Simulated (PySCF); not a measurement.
# 1,3-difluoropropane (C3H6F2): NMR shifts, electronic excitations and K edges in gas and solvents, part 2 of 2

PySCF 2.14.0. Atoms count from 0.

### Step 6. Ultraviolet spectrum: CAM-B3LYP/def2-SVPD in cyclohexane

Job settings and geometry (Å):

```
{"job": {"kind": "uv", "xc": "CAM-B3LYP", "basis": "def2-SVPD", "solvent": "cyclohexane", "nstates": 6, "ntriplets": 0}, "charge": 0, "multiplicity": 1}
F      0.571920     1.169944     1.513678
C     -0.315103     0.159476     1.221964
C     -0.560890     0.103253    -0.267551
C      0.688165    -0.227432    -1.050666
F      1.153663    -1.469656    -0.684442
H      0.117584    -0.793365     1.570137
H     -1.252043     0.344113     1.773740
H     -1.334594    -0.655563    -0.472866
H     -0.955456     1.072624    -0.614419
H      0.483978    -0.235738    -2.134383
H      1.478487     0.513123    -0.843631
```

With the program's defaults for keys left out, this is: TDDFT CAM-B3LYP/def2-SVPD, vertical, IEF-PCM cyclohexane (non-equilibrium linear response), core orbitals frozen in the response.

Output:

```text
coarse grid: 9152 points
cycle   1  E = -317.1705700320  dE =  4.341e-01  |g| = 5.923e-01  |ddm| = 3.860e+00
cycle   2  E = -317.1503716931  dE =  2.020e-02  |g| = 7.369e-01  |ddm| = 1.078e+00
cycle   3  E = -317.2332526472  dE = -8.288e-02  |g| = 4.507e-02  |ddm| = 5.205e-01
cycle   4  E = -317.2335720106  dE = -3.194e-04  |g| = 1.768e-02  |ddm| = 6.356e-02
cycle   5  E = -317.2336404209  dE = -6.841e-05  |g| = 4.355e-03  |ddm| = 2.851e-02
cycle   6  E = -317.2336449604  dE = -4.540e-06  |g| = 3.265e-04  |ddm| = 6.974e-03
final grid: 89064 points
cycle   7  E = -317.2813621435  dE = -2.342e-05  |g| = 4.537e-03  |ddm| = 4.183e-02
cycle   8  E = -317.2813610153  dE =  1.128e-06  |g| = 5.494e-03  |ddm| = 9.217e-03
cycle   9  E = -317.2813661363  dE = -5.121e-06  |g| = 3.700e-04  |ddm| = 3.990e-03
cycle  10  E = -317.2813661614  dE = -2.513e-08  |g| = 1.381e-04  |ddm| = 5.277e-04
cycle  11  E = -317.2813661658  dE = -4.366e-09  |g| = 1.185e-05  |ddm| = 1.747e-04
cycle  12  E = -317.2813661658  dE = -4.366e-11  |g| = 3.766e-06  |ddm| = 2.849e-05
converged SCF energy = -317.2813661658

Static polarisability (au): isotropic 44.225, principal 42.955 42.993 46.727

Singlet excitations
state   eV       nm        f      main configurations
  1   9.0072    137.7   0.00259   H->L 0.83
  2   9.0486    137.0   0.02522   H-1->L 0.87
  3   9.4560    131.1   0.00399   H-2->L 0.58, H->L+1 0.25
  4   9.7479    127.2   0.02967   H-1->L+1 0.45, H-3->L 0.37
  5   9.7923    126.6   0.01814   H->L+2 0.72
  6   9.8441    125.9   0.00398   H-1->L+2 0.62
```

It took 18 s on 1 thread, shared host.

This run: HOMO -10.84 eV, LUMO 1.41 eV; lowest singlet 9.01 eV.

### Step 7. TDDFT and polarisability: CAM-B3LYP/def2-SVPD in water

The job, as its differences from that of step 6:

```diff
@@ -1,2 +1,2 @@
-{"job": {"kind": "uv", "xc": "CAM-B3LYP", "basis": "def2-SVPD", "solvent": "cyclohexane", "nstates": 6, "ntriplets": 0}, "charge": 0, "multiplicity": 1}
+{"job": {"kind": "uv", "xc": "CAM-B3LYP", "basis": "def2-SVPD", "solvent": "water", "nstates": 6, "ntriplets": 0}, "charge": 0, "multiplicity": 1}
 F      0.571920     1.169944     1.513678
```

Method: TDDFT CAM-B3LYP/def2-SVPD, vertical, IEF-PCM water (non-equilibrium linear response), core orbitals frozen in the response.

Output:

```text
coarse grid: 9152 points
cycle   1  E = -317.1774404856  dE =  4.274e-01  |g| = 5.849e-01  |ddm| = 3.858e+00
cycle   2  E = -317.1596546203  dE =  1.779e-02  |g| = 7.164e-01  |ddm| = 1.060e+00
cycle   3  E = -317.2376461273  dE = -7.799e-02  |g| = 4.408e-02  |ddm| = 5.076e-01
cycle   4  E = -317.2379557878  dE = -3.097e-04  |g| = 1.733e-02  |ddm| = 6.191e-02
cycle   5  E = -317.2380210643  dE = -6.528e-05  |g| = 4.092e-03  |ddm| = 2.728e-02
cycle   6  E = -317.2380250572  dE = -3.993e-06  |g| = 3.102e-04  |ddm| = 6.865e-03
final grid: 89064 points
cycle   7  E = -317.2857428013  dE = -2.350e-05  |g| = 4.582e-03  |ddm| = 4.159e-02
cycle   8  E = -317.2857417759  dE =  1.025e-06  |g| = 5.494e-03  |ddm| = 9.329e-03
cycle   9  E = -317.2857468619  dE = -5.086e-06  |g| = 3.739e-04  |ddm| = 4.006e-03
cycle  10  E = -317.2857468879  dE = -2.604e-08  |g| = 1.330e-04  |ddm| = 5.372e-04
cycle  11  E = -317.2857468921  dE = -4.150e-09  |g| = 1.128e-05  |ddm| = 1.766e-04
cycle  12  E = -317.2857468921  dE = -4.241e-11  |g| = 3.931e-06  |ddm| = 2.849e-05
converged SCF energy = -317.2857468921

Static polarisability (au): isotropic 51.389, principal 50.473 50.873 52.820

Singlet excitations
state   eV       nm        f      main configurations
  1   8.9595    138.4   0.00289   H->L 0.85
  2   8.9996    137.8   0.01678   H-1->L 0.88
  3   9.4298    131.5   0.00164   H-2->L 0.64, H->L+1 0.19
  4   9.7280    127.5   0.01856   H-3->L 0.45, H-1->L+1 0.29, H-1->L+3 0.16
  5   9.8792    125.5   0.00722   H->L+2 0.69
  6   9.8963    125.3   0.00701   H-1->L+2 0.51, H->L+3 0.16, H->L+1 0.12
```

Run time: 18 s. Hardware: 1 thread, shared host.

In short: HOMO -10.74 eV, LUMO 1.48 eV; lowest singlet 8.96 eV.

### Step 8. K-edge absorption: BHandHLYP/aug-pcX-1+pcseg-1

The job, as its differences from that of step 7:

```diff
@@ -1,2 +1,2 @@
-{"job": {"kind": "uv", "xc": "CAM-B3LYP", "basis": "def2-SVPD", "solvent": "water", "nstates": 6, "ntriplets": 0}, "charge": 0, "multiplicity": 1}
+{"job": {"kind": "xas", "xc": "BHandHLYP", "basis": {"default": "aug-pcX-1", "H": "pcseg-1"}}, "charge": 0, "multiplicity": 1}
 F      0.571920     1.169944     1.513678
```

Method: core-valence-separated TDA BHandHLYP/aug-pcX-1 H:pcseg-1, K edges, non-relativistic, gas phase.

Output:

```text
coarse grid: 9152 points
cycle   1  E = -317.3329897907  dE =  4.244e-01  |g| = 6.097e-01  |ddm| = 3.152e+00
cycle   2  E = -317.3314412902  dE =  1.549e-03  |g| = 6.885e-01  |ddm| = 7.652e-01
cycle   3  E = -317.3970969257  dE = -6.566e-02  |g| = 4.333e-02  |ddm| = 3.550e-01
cycle   4  E = -317.3973822848  dE = -2.854e-04  |g| = 1.774e-02  |ddm| = 5.104e-02
cycle   5  E = -317.3974465993  dE = -6.431e-05  |g| = 4.516e-03  |ddm| = 1.804e-02
cycle   6  E = -317.3974511223  dE = -4.523e-06  |g| = 4.141e-04  |ddm| = 4.286e-03
final grid: 89064 points
cycle   7  E = -317.4190296472  dE = -7.183e-05  |g| = 3.754e-03  |ddm| = 3.304e-02
cycle   8  E = -317.4190296386  dE =  8.642e-09  |g| = 3.642e-03  |ddm| = 4.656e-03
cycle   9  E = -317.4190318209  dE = -2.182e-06  |g| = 4.170e-04  |ddm| = 2.710e-03
cycle  10  E = -317.4190318385  dE = -1.762e-08  |g| = 1.787e-04  |ddm| = 3.977e-04
cycle  11  E = -317.4190318446  dE = -6.160e-09  |g| = 1.091e-05  |ddm| = 1.587e-04
cycle  12  E = -317.4190318447  dE = -3.956e-11  |g| = 3.901e-06  |ddm| = 2.350e-05
converged SCF energy = -317.4190318447

C K edge
   eV          f      from atoms
  285.749   0.01866   C2
  286.307   0.03055   C2
  286.930   0.03725   C3 C1
  286.935   0.07591   C1 C3
  287.067   0.00504   C2
  287.184   0.00000   C2
  287.732   0.00331   C2
  287.821   0.03026   C3 C1
  287.823   0.00691   C1 C3
  287.844   0.00102   C2
  288.244   0.00078   C2
  288.341   0.02525   C3
  288.351   0.02834   C1
  288.424   0.00785   C2
  288.546   0.00473   C2
  289.064   0.00560   C1

F K edge
   eV          f      from atoms
  685.441   0.02562   F4
  685.447   0.02579   F0
  686.550   0.00702   F0
  686.552   0.01033   F4
  687.087   0.00196   F0
  687.091   0.00194   F4
  687.304   0.00677   F0
  687.307   0.00722   F4
  687.603   0.00219   F0
  687.604   0.00130   F4
  688.128   0.00104   F0
  688.138   0.00122   F4
```

It took 16 s on 1 thread, shared host.

### Step 9. Run by run: NMR shifts

Shifts (ppm), means over like atoms, with basis size and wall time:

```tsv
run	C1	C2	H5	H7	F0	functions	time
PBE0/pcSseg-1 in cyclohexane	79.1	34.7	4.66	1.71	-251.6	115	11 s
PBE0/pcSseg-1 in water	80.5	35.1	4.74	1.85	-253.9	115	8.7 s
```

The continuum's effect on the ground state:

```tsv
solvent	ε	polarisation energy (Eh)	μ (D)
cyclohexane	2.02	-0.0029	2.27
water	78.36	-0.0075	2.58
```

### Step 10. Side by side: electronic excitations

Excitations and ground-state properties, with basis size and wall time:

```tsv
run	lowest singlet (eV)	brightest (eV)	f	gap (eV)	α (Å³)	μ (D)	functions	time
CAM-B3LYP/def2-SVPD	9.04	9.75	0.030	12.23	5.98	2.20	154	21 s
CAM-B3LYP/def2-SVPD in cyclohexane	9.01	9.75	0.030	12.25	6.55	2.42	154	18 s
CAM-B3LYP/def2-SVPD in water	8.96	9.73	0.019	12.22	7.62	2.80	154	18 s
```

The continuum's effect on the ground state:

```tsv
solvent	ε	polarisation energy (Eh)	μ (D)
cyclohexane	2.02	-0.0032	2.42
water	78.36	-0.0085	2.80
```

### Step 11. Outcome

What follows sums up all 2 parts.

```
                                                                              quantity                                                  value
                                                                           point group                                                     C2
                                                  rotational constants (main isotopes)                                   9.22, 2.99, 2.79 GHz
  ¹³C shifts against TMS (PBE0/pcSseg-1, cyclohexane, means over atoms taken as alike)                                         79.1, 34.7 ppm
   ¹H shifts against TMS (PBE0/pcSseg-1, cyclohexane, means over atoms taken as alike)                                         4.66, 1.71 ppm
¹⁹F shifts against CFCl3 (PBE0/pcSseg-1, cyclohexane, means over atoms taken as alike)                                             -251.6 ppm
                                                  lowest singlet (CAM-B3LYP/def2-SVPD)                            9.04 eV (137 nm), f = 0.001
                                              brightest single state of those computed                            state 4, 9.75 eV, f = 0.030
                                                                              C K edge  first line 285.75 eV, strongest 286.94 eV (f = 0.076)
                                                                              F K edge  first line 685.44 eV, strongest 685.45 eV (f = 0.026)
                                                              range of the shift of F0                                   -253.9 to -251.6 ppm
                                                           range of the lowest singlet                                        8.96 to 9.04 eV
```

**Reading.** Relaxing lowered the energy by 0.046 eV in 6 steps; the close pair that moved most is C2–C3, from 1.523 to 1.511 Å. H5, H6, H9, H10 (mean) (hydrogen on an sp3 CH2 bonded to F) lies farthest downfield among hydrogen, at 4.66 ppm; its carbon carries F, which withdraws density. At PBE0/pcSseg-1: Shielding is most anisotropic at C1, C3 (span 100 ppm, paramagnetic term -136 ppm). The first singlet state (HOMO→LUMO 0.83) lies at 9.04 eV and is weak; of the 6 states computed, the strongest absorption comes from states 4 to 5 together at 9.75 eV. The dipole moment, 2.20 D, compares with 2.08 D measured (one conformer here). At the C edge the strongest single line lifts a 1s electron of C1 into several orbitals, led by LUMO+2 (weight 0.18), 1.2 eV above the first line. At the F edge the strongest single line lifts a 1s electron of F0 into several orbitals, led by LUMO+4 (weight 0.19), 0.0 eV above the first line. Absolute edge energies from this method are off by several eV; spacings are better. In ppm, F0 (with its like atoms) moves most: its shift spreads over 2.2 ppm, from -253.9 (PBE0/pcSseg-1 in water) to -251.6 (PBE0/pcSseg-1 in cyclohexane). The continuum holds electrostatics alone: no hydrogen bonds to the solvent, and the gas-phase geometry is kept. The lowest singlet runs from 8.96 eV (CAM-B3LYP/def2-SVPD in water) to 9.04 eV (CAM-B3LYP/def2-SVPD), while the orbital gap spans 12.22 to 12.25 eV. The lowest state need not be the same one in every run.
